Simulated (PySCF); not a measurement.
Isomers of C5H12O, mass 88.089 u with the commonest isotopes. Computed with PBE0-D3(BJ)/def2-TZVP geometry optimisation, gas phase (PySCF). One conformer each, none proved a minimum here; rigid rotors.

Question: Order these by rotational constant B, largest first.
A. `[CH3:1][CH2:2][CH2:3][O:4][CH2:5][CH3:6]` with C1–C2–C3–O4 180°, C2–C3–O4–C5 179°, C3–O4–C5–C6 180°
B. `COC(C)(C)C`
C. `[CH3:1][CH2:2][CH:3]([OH:4])[CH2:5][CH3:6]` with C1–C2–C3–O4 -59°, C2–C3–O4–H -63°, C2–C3–C5–C6 -176°
D. `[CH3:1][CH2:2][O:3][CH:4]([CH3:5])[CH3:6]` with C1–C2–O3–C4 -172°, C2–O3–C4–C5 -72°
E. `[CH3:1][CH2:2][C:3]([CH3:4])([CH3:5])[OH:6]` with C1–C2–C3–C4 58°, C2–C3–O6–H -63° (tert-pentyl-alcohol)

Answer: B (2763 MHz), E (2627 MHz), D (1958 MHz), C (1911 MHz), A (1280 MHz).

Question: Order these by rotational constant A, largest first.
A. `[CH3:1][CH2:2][CH2:3][O:4][CH2:5][CH3:6]` with C1–C2–C3–O4 180°, C2–C3–O4–C5 179°, C3–O4–C5–C6 180°
B. `[CH3:1][CH2:2][CH:3]([OH:4])[CH2:5][CH3:6]` with C1–C2–C3–O4 -59°, C2–C3–O4–H -63°, C2–C3–C5–C6 -176°
C. `[CH3:1][CH2:2][C:3]([CH3:4])([CH3:5])[OH:6]` with C1–C2–C3–C4 58°, C2–C3–O6–H -63°
D. `COC(C)(C)C`
E. `[CH3:1][CH2:2][O:3][CH:4]([CH3:5])[CH3:6]` with C1–C2–O3–C4 -172°, C2–O3–C4–C5 -72°

Answer: A (15982 MHz), B (7318 MHz), E (6859 MHz), C (4574 MHz), D (4437 MHz).

Question: Order these by radius of gyration √(Σ m r²/M), largest first.
A. `[CH3:1][CH2:2][CH2:3][O:4][CH2:5][CH3:6]` with C1–C2–C3–O4 180°, C2–C3–O4–C5 179°, C3–O4–C5–C6 180° (ethyl propyl ether)
B. `C(C)(OC)(C)C`
C. `[CH3:1][CH2:2][C@H:3]([CH3:4])[O:5][CH3:6]` with C1–C2–C3–C4 -175°, C2–C3–O5–C6 -162° (s-BuOMe)
D. `[CH3:1][CH2:2][C:3]([CH3:4])([CH3:5])[OH:6]` with C1–C2–C3–C4 58°, C2–C3–O6–H -63° (tert-pentyl-alcohol)
E. `[CH3:1][CH2:2][O:3][CH:4]([CH3:5])[CH3:6]` with C1–C2–O3–C4 -172°, C2–O3–C4–C5 -72°

Answer: A (2.180 Å), E (1.902 Å), C (1.805 Å), D (1.685 Å), B (1.650 Å).

```tsv
SMILES	point group	Ia (u·Å²)	Ib (u·Å²)	Ic (u·Å²)	κ	μa (D)	μb (D)	μc (D)
CCOC(C)C	C1	73.68	258.09	305.84	-0.88	0.16	0.80	0.73
CCCOCC	Cs	31.62	394.80	410.71	-0.99	0.08	0.94	0.01
COC(C)(C)C	Cs	113.89	182.89	183.10	-1.00	0.11	1.18	0.03
CCC(C)(C)O	C1	110.48	192.37	197.51	-0.93	0.03	1.32	0.72
CCC(O)CC	Cs	69.06	264.46	303.24	-0.91	0.00	1.24	0.97
CC[C@H](C)OC	C1	108.28	191.87	274.07	-0.44	0.43	0.53	0.88
```

Cost: 6 timed runs behind this (PBE0-D3(BJ)/def2-TZVP geometry optimisation; inputs of 18 atoms) took 4.9 to 12 min of wall time each (median 7.5 min), on 2 threads of various AMD EPYC and Intel Xeon processors. The hosts were shared, so the times are rough.
